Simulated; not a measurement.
# Molecular dynamics of F2H2Si

Input:

```yaml
crystal:
  periodic: [false, false, false]
  atoms:
    - { symbol: Si, position_ang: [0.012753, -0.021595, -0.017334] }
    - { symbol: F, position_ang: [-6.8e-05, 0.000301, 1.591591] }
    - { symbol: H, position_ang: [1.414643, 0.035151, -0.478014] }
    - { symbol: F, position_ang: [-0.749856, 1.299385, -0.529889] }
    - { symbol: H, position_ang: [-0.737272, -1.207242, -0.478254] }
basis:
  gaussian: { orbitals: def2-SVP }
hamiltonian:
  xc: r2scanh
  dispersion: d4
md:
  timestep: 0.5
  n_steps: 150
  ensemble: nve
  temperature: 100.0
  initial_velocities: maxwell_boltzmann
  seed: 865569
```

Launched with:

```bash
$ dft run input.yaml --threads 1 --pin off --max-ram 2048MiB --backend cpu --events-out ev --progress --plain --runs-dir out
```

It starts from a relaxed structure.

Output, in part (one step line in 6, the closing report, with atoms numbered from 0):

```
md step     0: t =     0.00 fs  T =   100.0 K  F+E_penalty+E_count = -13336.72662661 eV  E_kin = 0.038778 eV  conserved = -13336.68784861 eV  (22 SCF iters)
md step     6: t =     3.00 fs  T =    76.4 K  F+E_penalty+E_count = -13336.71741978 eV  E_kin = 0.029614 eV  conserved = -13336.68780592 eV  (20 SCF iters)
md step    12: t =     6.00 fs  T =    45.8 K  F+E_penalty+E_count = -13336.70554517 eV  E_kin = 0.017741 eV  conserved = -13336.68780384 eV  (17 SCF iters)
md step    18: t =     9.00 fs  T =    24.8 K  F+E_penalty+E_count = -13336.69738543 eV  E_kin = 0.009604 eV  conserved = -13336.68778110 eV  (17 SCF iters)
md step    24: t =    12.00 fs  T =    37.0 K  F+E_penalty+E_count = -13336.70213381 eV  E_kin = 0.014342 eV  conserved = -13336.68779169 eV  (22 SCF iters)
md step    30: t =    15.00 fs  T =    66.7 K  F+E_penalty+E_count = -13336.71368524 eV  E_kin = 0.025852 eV  conserved = -13336.68783297 eV  (17 SCF iters)
md step    36: t =    18.00 fs  T =    68.1 K  F+E_penalty+E_count = -13336.71423239 eV  E_kin = 0.026416 eV  conserved = -13336.68781618 eV  (17 SCF iters)
md step    42: t =    21.00 fs  T =    50.0 K  F+E_penalty+E_count = -13336.70722109 eV  E_kin = 0.019396 eV  conserved = -13336.68782510 eV  (20 SCF iters)
md step    48: t =    24.00 fs  T =    16.0 K  F+E_penalty+E_count = -13336.69397825 eV  E_kin = 0.006199 eV  conserved = -13336.68777942 eV  (17 SCF iters)
md step    54: t =    27.00 fs  T =    14.7 K  F+E_penalty+E_count = -13336.69350658 eV  E_kin = 0.005717 eV  conserved = -13336.68779000 eV  (17 SCF iters)
md step    60: t =    30.00 fs  T =    38.5 K  F+E_penalty+E_count = -13336.70275634 eV  E_kin = 0.014944 eV  conserved = -13336.68781187 eV  (17 SCF iters)
md step    66: t =    33.00 fs  T =    59.5 K  F+E_penalty+E_count = -13336.71089265 eV  E_kin = 0.023075 eV  conserved = -13336.68781743 eV  (17 SCF iters)
md step    72: t =    36.00 fs  T =    62.9 K  F+E_penalty+E_count = -13336.71222068 eV  E_kin = 0.024388 eV  conserved = -13336.68783267 eV  (17 SCF iters)
md step    78: t =    39.00 fs  T =    39.6 K  F+E_penalty+E_count = -13336.70312919 eV  E_kin = 0.015341 eV  conserved = -13336.68778792 eV  (17 SCF iters)
md step    84: t =    42.00 fs  T =    36.0 K  F+E_penalty+E_count = -13336.70174686 eV  E_kin = 0.013946 eV  conserved = -13336.68780118 eV  (17 SCF iters)
md step    90: t =    45.00 fs  T =    47.1 K  F+E_penalty+E_count = -13336.70605714 eV  E_kin = 0.018264 eV  conserved = -13336.68779314 eV  (17 SCF iters)
md step    96: t =    48.00 fs  T =    75.1 K  F+E_penalty+E_count = -13336.71694637 eV  E_kin = 0.029127 eV  conserved = -13336.68781936 eV  (20 SCF iters)
md step   102: t =    51.00 fs  T =    88.3 K  F+E_penalty+E_count = -13336.72207059 eV  E_kin = 0.034234 eV  conserved = -13336.68783654 eV  (23 SCF iters)
md step   108: t =    54.00 fs  T =    68.5 K  F+E_penalty+E_count = -13336.71435406 eV  E_kin = 0.026551 eV  conserved = -13336.68780315 eV  (16 SCF iters)
md step   114: t =    57.00 fs  T =    49.6 K  F+E_penalty+E_count = -13336.70704481 eV  E_kin = 0.019230 eV  conserved = -13336.68781488 eV  (17 SCF iters)
md step   120: t =    60.00 fs  T =    32.4 K  F+E_penalty+E_count = -13336.70032628 eV  E_kin = 0.012549 eV  conserved = -13336.68777763 eV  (17 SCF iters)
md step   126: t =    63.00 fs  T =    50.2 K  F+E_penalty+E_count = -13336.70728781 eV  E_kin = 0.019473 eV  conserved = -13336.68781497 eV  (17 SCF iters)
md step   132: t =    66.00 fs  T =    66.1 K  F+E_penalty+E_count = -13336.71345564 eV  E_kin = 0.025630 eV  conserved = -13336.68782594 eV  (17 SCF iters)
md step   138: t =    69.00 fs  T =    61.7 K  F+E_penalty+E_count = -13336.71173642 eV  E_kin = 0.023923 eV  conserved = -13336.68781336 eV  (17 SCF iters)
md step   144: t =    72.00 fs  T =    47.1 K  F+E_penalty+E_count = -13336.70608178 eV  E_kin = 0.018254 eV  conserved = -13336.68782803 eV  (20 SCF iters)
md step   150: t =    75.00 fs  T =    17.6 K  F+E_penalty+E_count = -13336.69460195 eV  E_kin = 0.006824 eV  conserved = -13336.68777747 eV  (23 SCF iters)
Total energy: -13336.69460822 eV, -490.1144869159 hartree
Atom 0 at     0.008760    -0.010243    -0.010436 Å, force    -0.171901     0.419821     0.485161 eV/Å
Atom 1 at     0.014090    -0.026215     1.609470 Å, force    -0.068095     0.175587    -0.323695 eV/Å
Atom 2 at     1.418216     0.081311    -0.423244 Å, force     0.044043    -0.132162    -0.168620 eV/Å
Atom 3 at    -0.754484     1.303476    -0.563742 Å, force     0.165334    -0.110882     0.230370 eV/Å
Atom 4 at    -0.809202    -1.147028    -0.424156 Å, force     0.030619    -0.352365    -0.223216 eV/Å
Dipole moment:     0.144319    -0.232739    -0.202373 e Å
```

All steps were run. The conserved energy stayed within 0.016 meV per atom of its start (net change 0.014 meV per atom), so the integration is sound. Over the second half the temperature averaged 0.54 of the 100 K drawn at the start: a run that starts near a minimum puts about half its kinetic energy into the potential. A run of 0.075 ps of so small a system gives no equilibrium averages.

The same pairs are bonded in the first frame and the last. Pairs count as bonded within 1.25 times the sum of covalent radii (0.12 Å more for H–H).

Last frame:

```xyz
5
Properties=species:S:1:pos:R:3
Si 0.009 -0.010 -0.010
F 0.014 -0.026 1.609
H 1.418 0.081 -0.423
F -0.754 1.304 -0.564
H -0.809 -1.147 -0.424
```

Time of the run: 4.6 min on 1 thread of Arm Neoverse V1, with other jobs on the host, peak memory 0.11 GiB.
